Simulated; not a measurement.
System: 1T (CdI2-type) ZrS2. Method: LDA (PAW).

Settings: plane-wave cutoff 520 eV, 12×12×6 k mesh (along the axes of the cell as run), scalar-relativistic PAW data made under PBE.

Cell (measured lattice):

```yaml
crystal:
  lattice:
    - [3.66200, 0.00000, 0.00000]
    - [-1.83100, 3.17139, 0.00000]
    - [0.00000, 0.00000, 5.81300]
  atoms:
    - { symbol: Zr, position: [0.00000, 0.00000, 0.00000] }
    - { symbol: S, position: [0.33333, 0.66667, 0.24474] }
    - { symbol: S, position: [0.66667, 0.33333, 0.75526] }
```

Problem. Predict the elastic constant C66, Young modulus, Voigt–Reuss–Hill bulk modulus, elastic constant C12, Poisson ratio, elastic constant C11, elastic constant C13, elastic constant C33 and elastic constant C44.

Solution. 
elastic constant C66: 52.3 GPa
Young modulus: 49.2 GPa
Voigt–Reuss–Hill bulk modulus: 24.9 GPa
elastic constant C12: 19.3 GPa
Poisson ratio: 0.170
elastic constant C11: 124 GPa
elastic constant C13: 0.32 GPa
elastic constant C33: 19.7 GPa
elastic constant C44: 6.83 GPa

Note: the cell isn't this level's own, so it is under some stress, which shifts stiffness and frequencies.

Elastic constants are with the ions relaxed.

Static lattice: no zero-point or thermal effects.

Computing time: roughly 8 core-minutes.

The program is an electronic-structure code.
